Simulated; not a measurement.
One start relaxed at several levels (unnamed code in def2-TZVP; correlated levels with the program's default frozen cores; the program runs unrestricted): methane, multiplicity 3.

```xyz
5

C     -0.0021     0.0016    -0.0037
H     -0.7092    -0.2755    -0.7368
H      0.1087     1.0694     0.0158
H     -0.3479    -0.3157     0.9533
H      0.9505    -0.4799    -0.2285
```
Charge 0, spin multiplicity 3.

CCSD(T) started from a stationary point reached with PBE0/def2-TZVP. Bonds are judged by distance (1.2 times the sum of covalent radii, 1.32 for bridging hydrogen, 1.5 where pieces are held stiffly; atoms across a flat four-ring of two O, N, S or halogen bridges, and doubly bridged s-block atoms, are not joined).

The multiplicity alone is fixed; the levels may sit in different spatial states.

| level | first stationary point | lowering from it (kcal/mol) | final structure | point group | C–H bonds (Å) | lowest mode (cm⁻¹) | rough cost (core-s, shared machine) |
|---|---|---|---|---|---|---|---|
| PBE | no bound minimum reached, the pieces drift apart (imaginary modes left, in cm⁻¹: 17i, 11i) | 0.0 | separated CH3 + H (closest contact H···H 4.5 Å), [CH3].[H] | C1 | 1.087 | - | 30 |
| r2SCAN | no bound minimum reached, the pieces drift apart (imaginary modes left, in cm⁻¹: 10i) | 0.0 | separated CH3 + H (closest contact H···H 5.0 Å), [CH3].[H] | Cs | 1.080 | - | 30 |
| B3LYP (VWN5) | no bound minimum reached, the pieces drift apart (imaginary modes left, in cm⁻¹: 11i) | 0.0 | separated CH3 + H (closest contact H···H 6.0 Å), [CH3].[H] | C1 | 1.079 | - | 20 |
| PBE0 | no bound minimum reached, the pieces drift apart | 0.0 | separated CH3 + H (closest contact C···H 4.6 Å), [CH3].[H] | C3v | 1.080 | - | 20 |
| CCSD(T) | very flat minimum (lowest mode 15 cm⁻¹; its symmetry is not resolved) | 0.0 | separated CH3 + H (closest contact C···H 4.6 Å), [CH3].[H] | C3v | 1.081 | 15 | 100 (from a pre-relaxed start) |

Which piece holds the spin is not read from the run. Distances between the pieces and their soft modes are only loosely converged.
PBE: At this level the state lies 110.0 kcal/mol above the end found at multiplicity 1.
PBE, B3LYP (VWN5), PBE0: At the end point <S²> = 2.00.
r2SCAN: At this level the state lies 107.6 kcal/mol above the end found at multiplicity 1.
r2SCAN: At the end point <S²> = 2.01.
B3LYP (VWN5): At this level the state lies 110.6 kcal/mol above the end found at multiplicity 1.
PBE0: At this level the state lies 109.2 kcal/mol above the end found at multiplicity 1.
CCSD(T): At this level the state lies 109.5 kcal/mol above the end found at multiplicity 1.
CCSD(T): At the end point <S²> of the reference = 2.01.
